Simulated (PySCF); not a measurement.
# Identify the compound

An unknown has the formula C₅H₈. Its calculated NMR data are:

1H NMR (600 MHz, computed): δ 2.39 (sept of d, J = 7.7, 3.7 Hz, 1H), 1.88 (d, J = 3.7 Hz, 1H), 1.14 (d, J = 7.7 Hz, 6H).

13C{1H} NMR (computed): δ 92.7 (C), 74.0 (CH), 24.6 (CH3), 22.5 (CH).

Theory: PBE0-D3(BJ)/def2-SVP geometry, GIAO PBE0/pcSseg-1 shieldings, J: B3LYP/pcJ-1 (without the spin–dipole term), in PySCF 2.14 (non-relativistic Hamiltonian, averaged over atoms made equivalent by symmetry, fast rotation or ring inversion, a single conformation, gas phase).

δ = σ(ref) − σ, references computed at the same level: 1H and 13C against TMS.

Q: Which candidate is it?
A. C#CC(C)C
B. C=C/C=C\C
C. C1CC12CC2
D. C=C1C[C@@H]1C
E. C=CC(=C)C

A: A. 

- Rings plus π bonds: 2 (no ring in the answer).
- 4 carbon signals for 5 carbons: some carbons are equivalent by symmetry or fast rotation.
- Carbon types of the structure: 1 × C, 2 × CH, 2 × CH3, which accounts for all hydrogens.
- δC 92.7: alkyne carbon; the triple bond shields along its axis, which puts it between sp3 and sp2 carbons.
- δC 74.0: terminal alkyne carbon; the triple bond shields along its axis, which puts it between sp3 and sp2 carbons.
- δC 24.6: methyl carbon; a saturated carbon with 1 carbon neighbour and no heteroatom attached.
- δC 22.5: propargylic sp3 CH; a saturated carbon with 3 carbon neighbours and no heteroatom attached.
- δH 1.88: hydrogen on a terminal alkyne carbon; it lies on the axis of the triple bond, in its shielding cone.
- The protons at 2.39 and 1.14 share a coupling of 7.7 Hz (vicinal).

The others: C=CC(=C)C would give 5 carbon signals, not 4; C1CC12CC2 would give 2 carbon signals, not 4; C=C1C[C@@H]1C would give 5 carbon signals, not 4; C=C/C=C\C would give 5 carbon signals, not 4.

Splittings below 1 Hz are ignored in the labels, and close J values are merged. Unscaled 3J(H,H) at this level run about 10 % above measured values. Shifts are as computed. Against solution values, carbons near 30 ppm lie about +2 ppm off and those near 130 ppm about +5 ppm. Of 1211 compounds with measured shifts, 218 miss one by over three times the rms of a fit or turn the order of signals round; such compounds aren't used in these exercises.

Wall time of the runs with 13 atoms in the input: PBE0/pcSseg-1 NMR shielding (5 runs), 6.5 to 12 s each; B3LYP/pcJ-1 indirect spin-spin coupling, 21 s. They ran on one thread of Arm Neoverse V1 or Arm Neoverse V2 (where recorded). Each time covers all that its run computed. Some hosts were shared, so the times are rough.
